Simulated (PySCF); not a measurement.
Gas-phase reaction: 4 CHF₂ + 2 CH → CH₃CHF₂ + 2 C₂HF₃

Energies from PySCF (xtb for GFN2), thermal terms from the rigid-rotor harmonic-oscillator model, ideal gas at 1 bar. † marks an energy on the PBE0/def2-TZVP geometry and frequencies; other levels use their own. 6-31G* has spherical d functions here. Open shells (unrestricted): CHF₂ (multiplicity 2), CH (multiplicity 2); the rest are closed-shell singlets. GFN2 has no spin-polarisation term. Spin-orbit splitting is ignored; it lowers the true energy and changes the entropy of CH. B3LYP is the form with VWN-RPA correlation. CHF₂: computed as isolated molecules; such fragments, hydroxides, amides, oligomers or adducts are transient or little studied in the gas. Warning, spin contamination: CH (B3LYP/def2-TZVP†, M06-2X/def2-TZVP†, PBE/def2-SVP, PBE/def2-TZVP†, PBE0/def2-QZVP†, PBE0/def2-SVP†, PBE0/def2-TZVP, ωB97M-V/def2-TZVP†, ωB97X-V/def2-TZVP†).

| level | ΔH°(298 K), kJ |
|---|---|
| B3LYP/6-31G* | ___ |
| B3LYP/def2-TZVP† | -1648 |
| GFN2-xTB | -2102 |
| M06-2X/def2-TZVP† | -1720 |
| PBE/def2-SVP | -1795 |
| PBE/def2-TZVP† | -1739 |
| PBE0/def2-QZVP† | ___ |
| PBE0/def2-SVP† | ___ |
| PBE0/def2-TZVP | -1707 |
| ωB97M-V/def2-TZVP† | ___ |
| ωB97X-V/def2-TZVP† | -1702 |

Some entries are withheld; supply them.


- B3LYP/6-31G*, ΔH°(298 K), kJ: -1698
- PBE0/def2-QZVP†, ΔH°(298 K), kJ: -1705
- PBE0/def2-SVP†, ΔH°(298 K), kJ: -1753
- ωB97M-V/def2-TZVP†, ΔH°(298 K), kJ: -1728
